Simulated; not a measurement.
Input (B3LYP-D3(BJ)/def2-TZVP):

Input:
```yaml
crystal:
  periodic: [false, false, false]
  atoms:
    - {symbol: F, position_ang: [-1.07697778, -0.76214794, -0.04086672]}
    - {symbol: C, position_ang: [-0.02663216, 0.10657098, -0.01026037]}
    - {symbol: F, position_ang: [1.10529047, -0.71152825, -0.09669269]}
    - {symbol: H, position_ang: [-0.03315249, 0.56784779, 0.98165784]}
    - {symbol: H, position_ang: [-0.02052722, 0.75172362, -0.81303729]}
basis:
  gaussian:
    orbitals: def2-TZVP
hamiltonian:
  xc: b3lyp
  dispersion: d3bj
magnetization: {spin_polarized: true, initial_magnetization: 2}
relax: {f_tol: 0.002, max_steps: 150}
```

Output:

```
WARN dft: RAYON_NUM_THREADS=1 ignored (pool sized by the plan → 1); use --threads N
Functional definition: B3LYP
integrals: 0.02 GiB planned
580 factors; their error is unknown
mean field: 0.32 GiB planned
mean field evaluation 1: about -6494.5730 eV, gradient 2.2e1 eV
mean field evaluation 2: about -6493.9517 eV, gradient 2.5e1 eV
mean field evaluation 4: about -6496.5424 eV, gradient 5.2e0 eV
mean field evaluation 8: about -6496.6281 eV, gradient 1.9e-1 eV
mean field evaluation 16: about -6496.6445 eV, gradient 4.2e-3 eV
mean field evaluation 32: about -6496.4087 eV, gradient 4.0e0 eV
mean field -6496.64453003 eV, -238.7472828948 hartree, gradient 1.6e-5 eV, S^2 2.003905; 6 other end points of the search recorded, 0 dependent functions left out
the calculation of the forces begins
reference -6496.64471685 eV, -238.7472897603 hartree; 14, 12 occupied and 91, 93 virtual orbitals, 580 factors
relax step   1: F+E_penalty+E_count = -6496.70911326 eV  Δ(F+E_penalty+E_count) = +0.000e0 eV  max|allowed force component| = 4.152e0 eV/Å  Δτ_max = 0.0000 Å  (105 SCF iters, accepted)
these checks for a lower state are left out or cut short: starts, cluster_reference, orbital_swaps, neighbouring_geometries, increment
integrals: 0.02 GiB planned
580 factors; their error is unknown
mean field: 0.31 GiB planned
mean field -6497.47461268 eV, -238.7777878697 hartree, gradient 6.7e-6 eV, S^2 2.004716; 0 other end points of the search recorded, 0 dependent functions left out
the calculation of the forces begins
reference -6497.47479226 eV, -238.7777944689 hartree; 14, 12 occupied and 91, 93 virtual orbitals, 580 factors
relax step   2: F+E_penalty+E_count = -6497.53889618 eV  Δ(F+E_penalty+E_count) = -8.298e-1 eV  max|allowed force component| = 4.072e0 eV/Å  Δτ_max = 0.1008 Å  (57 SCF iters, accepted)
these checks for a lower state are left out or cut short: starts, cluster_reference, orbital_swaps, neighbouring_geometries, increment
integrals: 0.02 GiB planned
580 factors; their error is unknown
mean field: 0.31 GiB planned
mean field evaluation 64: about -6499.0530 eV, gradient 2.3e0 eV
mean field -6499.06757765 eV, -238.8363282522 hartree, gradient 7.1e-8 eV, S^2 2.006566; 0 other end points of the search recorded, 0 dependent functions left out
the calculation of the forces begins
reference -6499.06775145 eV, -238.8363346394 hartree; 14, 12 occupied and 91, 93 virtual orbitals, 580 factors
relax step   3: F+E_penalty+E_count = -6499.13256902 eV  Δ(F+E_penalty+E_count) = -1.594e0 eV  max|allowed force component| = 6.659e0 eV/Å  Δτ_max = 0.1966 Å  (160 SCF iters, accepted)
these checks for a lower state are left out or cut short: starts, cluster_reference, orbital_swaps, neighbouring_geometries, increment
integrals: 0.02 GiB planned
580 factors; their error is unknown
mean field: 0.31 GiB planned
mean field evaluation 96: about -6500.2222 eV, gradient 3.4e-5 eV
mean field -6500.22219662 eV, -238.8787597169 hartree, gradient 9.0e-7 eV, S^2 2.006601; 0 other end points of the search recorded, 0 dependent functions left out
the calculation of the forces begins
reference -6500.22237001 eV, -238.8787660891 hartree; 14, 12 occupied and 91, 93 virtual orbitals, 580 factors
relax step   4: F+E_penalty+E_count = -6500.29431354 eV  Δ(F+E_penalty+E_count) = -1.162e0 eV  max|allowed force component| = 4.017e0 eV/Å  Δτ_max = 0.1913 Å  (106 SCF iters, accepted)
these checks for a lower state are left out or cut short: starts, cluster_reference, orbital_swaps, neighbouring_geometries, increment
integrals: 0.02 GiB planned
580 factors; their error is unknown
mean field: 0.31 GiB planned
mean field -6500.81258733 eV, -238.9004561754 hartree, gradient 1.4e-5 eV, S^2 2.005943; 0 other end points of the search recorded, 0 dependent functions left out
the calculation of the forces begins
reference -6500.81275832 eV, -238.9004624592 hartree; 14, 12 occupied and 91, 93 virtual orbitals, 580 factors
relax step   5: F+E_penalty+E_count = -6500.88336206 eV  Δ(F+E_penalty+E_count) = -5.890e-1 eV  max|allowed force component| = 1.321e0 eV/Å  Δτ_max = 0.1975 Å  (62 SCF iters, accepted)
these checks for a lower state are left out or cut short: starts, cluster_reference, orbital_swaps, neighbouring_geometries, increment
[...]
580 factors; their error is unknown
mean field: 0.30 GiB planned
mean field -6501.02206415 eV, -238.9081543065 hartree, gradient 1.1e-6 eV, S^2 2.005624; 0 other end points of the search recorded, 0 dependent functions left out
the calculation of the forces begins
reference -6501.02224258 eV, -238.9081608636 hartree; 14, 12 occupied and 91, 93 virtual orbitals, 580 factors
relax step  27: F+E_penalty+E_count = -6501.08767688 eV  Δ(F+E_penalty+E_count) = -1.237e-3 eV  max|allowed force component| = 2.598e-2 eV/Å  Δτ_max = 0.0542 Å  (93 SCF iters, accepted)
these checks for a lower state are left out or cut short: starts, cluster_reference, orbital_swaps, neighbouring_geometries, increment
integrals: 0.02 GiB planned
580 factors; their error is unknown
mean field: 0.30 GiB planned
mean field evaluation 416: about -6501.0241 eV, gradient 4.4e-4 eV
mean field -6501.02404220 eV, -238.9082269984 hartree, gradient 8.7e-7 eV, S^2 2.005602; 0 other end points of the search recorded, 0 dependent functions left out
the calculation of the forces begins
reference -6501.02422160 eV, -238.9082335912 hartree; 14, 12 occupied and 91, 93 virtual orbitals, 580 factors
relax step  28: F+E_penalty+E_count = -6501.08958479 eV  Δ(F+E_penalty+E_count) = -1.908e-3 eV  max|allowed force component| = 1.724e-1 eV/Å  Δτ_max = 0.0962 Å  (95 SCF iters, accepted)
these checks for a lower state are left out or cut short: starts, cluster_reference, orbital_swaps, neighbouring_geometries, increment
integrals: 0.02 GiB planned
580 factors; their error is unknown
mean field: 0.30 GiB planned
mean field -6501.02571366 eV, -238.9082884235 hartree, gradient 4.9e-7 eV, S^2 2.005699; 0 other end points of the search recorded, 0 dependent functions left out
the calculation of the forces begins
reference -6501.02589146 eV, -238.9082949577 hartree; 14, 12 occupied and 91, 93 virtual orbitals, 580 factors
relax step  29: F+E_penalty+E_count = -6501.09099727 eV  Δ(F+E_penalty+E_count) = -1.412e-3 eV  max|allowed force component| = 4.204e-1 eV/Å  Δτ_max = 0.1475 Å  (93 SCF iters, accepted)
these checks for a lower state are left out or cut short: starts, cluster_reference, orbital_swaps, neighbouring_geometries, increment
integrals: 0.02 GiB planned
580 factors; their error is unknown
mean field: 0.30 GiB planned
mean field evaluation 448: about -6501.0352 eV, gradient 9.3e-6 eV
mean field -6501.03517154 eV, -238.9086359942 hartree, gradient 9.3e-6 eV, S^2 2.005659; 0 other end points of the search recorded, 0 dependent functions left out
the calculation of the forces begins
reference -6501.03534656 eV, -238.9086424260 hartree; 14, 12 occupied and 91, 93 virtual orbitals, 580 factors
relax step  30: F+E_penalty+E_count = -6501.10074290 eV  Δ(F+E_penalty+E_count) = -9.746e-3 eV  max|allowed force component| = 2.783e-1 eV/Å  Δτ_max = 0.0961 Å  (56 SCF iters, accepted)
these checks for a lower state are left out or cut short: starts, cluster_reference, orbital_swaps, neighbouring_geometries, increment
integrals: 0.02 GiB planned
580 factors; their error is unknown
mean field: 0.30 GiB planned
mean field -6501.04270748 eV, -238.9089129347 hartree, gradient 1.3e-5 eV, S^2 2.005639; 0 other end points of the search recorded, 0 dependent functions left out
the calculation of the forces begins
reference -6501.04288428 eV, -238.9089194321 hartree; 14, 12 occupied and 91, 93 virtual orbitals, 580 factors
relax step  31: F+E_penalty+E_count = -6501.10729779 eV  Δ(F+E_penalty+E_count) = -6.555e-3 eV  max|allowed force component| = 7.419e-2 eV/Å  Δτ_max = 0.0928 Å  (55 SCF iters, accepted)
these checks for a lower state are left out or cut short: starts, cluster_reference, orbital_swaps, neighbouring_geometries, increment
integrals: 0.02 GiB planned
580 factors; their error is unknown
mean field: 0.30 GiB planned
mean field -6501.04689856 eV, -238.9090669541 hartree, gradient 3.3e-6 eV, S^2 2.005634; 0 other end points of the search recorded, 0 dependent functions left out
the calculation of the forces begins
reference -6501.04707423 eV, -238.9090734101 hartree; 14, 12 occupied and 91, 93 virtual orbitals, 580 factors
relax step  32: F+E_penalty+E_count = -6501.11236376 eV  Δ(F+E_penalty+E_count) = -5.066e-3 eV  max|allowed force component| = 1.295e-1 eV/Å  Δτ_max = 0.0725 Å  (59 SCF iters, accepted)
these checks for a lower state are left out or cut short: starts, cluster_reference, orbital_swaps, neighbouring_geometries, increment
integrals: 0.02 GiB planned
580 factors; their error is unknown
mean field: 0.30 GiB planned
mean field evaluation 480: about -6501.0474 eV, gradient 1.9e-5 eV
mean field -6501.04738825 eV, -238.9090849499 hartree, gradient 2.8e-6 eV, S^2 2.005644; 0 other end points of the search recorded, 0 dependent functions left out
the calculation of the forces begins
reference -6501.04756352 eV, -238.9090913912 hartree; 14, 12 occupied and 91, 93 virtual orbitals, 580 factors
relax step  33: F+E_penalty+E_count = -6501.11301125 eV  Δ(F+E_penalty+E_count) = -6.475e-4 eV  max|allowed force component| = 1.140e-1 eV/Å  Δτ_max = 0.0133 Å  (59 SCF iters, accepted)
these checks for a lower state are left out or cut short: starts, cluster_reference, orbital_swaps, neighbouring_geometries, increment
integrals: 0.02 GiB planned
580 factors; their error is unknown
mean field: 0.30 GiB planned
mean field -6501.04274915 eV, -238.9089144661 hartree, gradient 8.5e-6 eV, S^2 2.005745; 0 other end points of the search recorded, 0 dependent functions left out
the calculation of the forces begins
reference -6501.04292220 eV, -238.9089208258 hartree; 14, 12 occupied and 91, 93 virtual orbitals, 580 factors
relax step  34: F+E_penalty+E_count = -6501.10846537 eV  Δ(F+E_penalty+E_count) = +4.546e-3 eV  max|allowed force component| = 4.905e-1 eV/Å  Δτ_max = 0.1951 Å  (61 SCF iters, rejected (line search))
these checks for a lower state are left out or cut short: starts, cluster_reference, orbital_swaps, neighbouring_geometries, increment
integrals: 0.02 GiB planned
580 factors; their error is unknown
mean field: 0.30 GiB planned
mean field -6501.05197734 eV, -238.9092535959 hartree, gradient 1.7e-5 eV, S^2 2.005627; 0 other end points of the search recorded, 0 dependent functions left out
the calculation of the forces begins
reference -6501.05215116 eV, -238.9092599837 hartree; 14, 12 occupied and 91, 93 virtual orbitals, 580 factors
relax step  35: F+E_penalty+E_count = -6501.11727449 eV  Δ(F+E_penalty+E_count) = -4.263e-3 eV  max|allowed force component| = 7.017e-2 eV/Å  Δτ_max = 0.0975 Å  (58 SCF iters, accepted)
these checks for a lower state are left out or cut short: starts, cluster_reference, orbital_swaps, neighbouring_geometries, increment
integrals: 0.02 GiB planned
580 factors; their error is unknown
mean field: 0.30 GiB planned
mean field evaluation 512: about -6501.0519 eV, gradient 3.0e-3 eV
mean field -6501.05188433 eV, -238.9092501777 hartree, gradient 1.6e-5 eV, S^2 2.005688; 0 other end points of the search recorded, 0 dependent functions left out
the calculation of the forces begins
reference -6501.05205729 eV, -238.9092565340 hartree; 14, 12 occupied and 91, 93 virtual orbitals, 580 factors
relax step  36: F+E_penalty+E_count = -6501.11740344 eV  Δ(F+E_penalty+E_count) = -1.289e-4 eV  max|allowed force component| = 1.949e-1 eV/Å  Δτ_max = 0.0976 Å  (58 SCF iters, accepted)
these checks for a lower state are left out or cut short: starts, cluster_reference, orbital_swaps, neighbouring_geometries, increment
integrals: 0.02 GiB planned
580 factors; their error is unknown
mean field: 0.30 GiB planned
mean field -6501.05346437 eV, -238.9093082433 hartree, gradient 3.5e-6 eV, S^2 2.005706; 0 other end points of the search recorded, 0 dependent functions left out
the calculation of the forces begins
reference -6501.05363696 eV, -238.9093145858 hartree; 14, 12 occupied and 91, 93 virtual orbitals, 580 factors
relax step  37: F+E_penalty+E_count = -6501.11896150 eV  Δ(F+E_penalty+E_count) = -1.558e-3 eV  max|allowed force component| = 1.479e-2 eV/Å  Δτ_max = 0.0080 Å  (59 SCF iters, accepted)
these checks for a lower state are left out or cut short: starts, cluster_reference, orbital_swaps, neighbouring_geometries, increment
integrals: 0.02 GiB planned
580 factors; their error is unknown
mean field: 0.30 GiB planned
mean field -6501.05348774 eV, -238.9093091020 hartree, gradient 2.0e-5 eV, S^2 2.005686; 0 other end points of the search recorded, 0 dependent functions left out
the calculation of the forces begins
reference -6501.05366042 eV, -238.9093154479 hartree; 14, 12 occupied and 91, 93 virtual orbitals, 580 factors
relax step  38: F+E_penalty+E_count = -6501.11898589 eV  Δ(F+E_penalty+E_count) = -2.439e-5 eV  max|allowed force component| = 1.248e-3 eV/Å  Δτ_max = 0.0030 Å  (58 SCF iters, accepted)
integrals: 0.02 GiB planned
580 factors; their error is unknown
mean field: 0.30 GiB planned
mean field evaluation 544: about -6498.7008 eV, gradient 2.7e1 eV
mean field evaluation 576: about -6501.0332 eV, gradient 2.6e0 eV
mean field -6501.05348774 eV, -238.9093091020 hartree, gradient 2.0e-5 eV, S^2 2.005686; 5 other end points of the search recorded, 0 dependent functions left out
the calculation of the forces begins
reference -6501.05366042 eV, -238.9093154479 hartree; 14, 12 occupied and 91, 93 virtual orbitals, 580 factors
Total energy: -6501.11915857 eV, -238.9117224605 hartree
Atom 0 at    -0.267336    -0.661634    -0.634509 Å, force     0.000178    -0.001032    -0.000033 eV/Å
Atom 1 at    -0.422956     0.503408     0.024534 Å, force    -0.000102    -0.000975    -0.000598 eV/Å
Atom 2 at     1.289026    -1.846574     0.407552 Å, force     0.000204    -0.000119     0.000080 eV/Å
Atom 3 at     0.355615     0.722438     0.738790 Å, force    -0.000998     0.000898    -0.000697 eV/Å
Atom 4 at    -1.006349     1.234828    -0.515566 Å, force     0.000718     0.001228     0.001248 eV/Å
Dipole moment:    -0.077335     0.383055     0.036516 e Å
```
